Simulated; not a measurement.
Mulliken charges of C₂H₃ClO, SMILES `ClC1CO1` from ωB97M-V/def2-TZVPP (PBE0-D4/def2-TZVP geometry).

```csv
atom,x (Å),y (Å),z (Å),charge (e)
Cl1,-2.030,0.543,-0.035,-0.089
C2,-0.391,0.144,-0.518,0.092
C3,0.621,-0.130,0.488,-0.036
O4,0.028,-1.159,-0.311,-0.298
H5,-0.155,0.588,-1.479,0.120
H6,0.322,-0.131,1.531,0.111
H7,1.666,0.077,0.278,0.100
```

Task: By hand: the dipole of these point charges (1 e Å = 4.8032 D).

Result: Σ q r = (0.298, 0.379, 0.051) e Å, of length 0.485 e Å = 2.33 D.

Task: How does the dipole of the full density compare? (An estimate is asked.)

Result: Computed: (0.362, 0.263, 0.039) e Å, 2.16 D; the point charges give 1.08 times that, at 16° from its direction.

Point charges leave out the atoms' own dipoles, such as those of lone pairs, and Mulliken's split depends on the basis, so the close match here is no proof of good charges.

Wall times of runs on this molecule (7 atoms): PBE0-D4/def2-TZVPP single point, 1.5 s; B97M-V/def2-TZVPP single point, 4.5 s; PBE0-D4/def2-TZVP relaxation, 11 s; PBE0-D4/def2-TZVP vibrational analysis, 45 s. They ran on 4 threads (processor not recorded). The program was a development build.
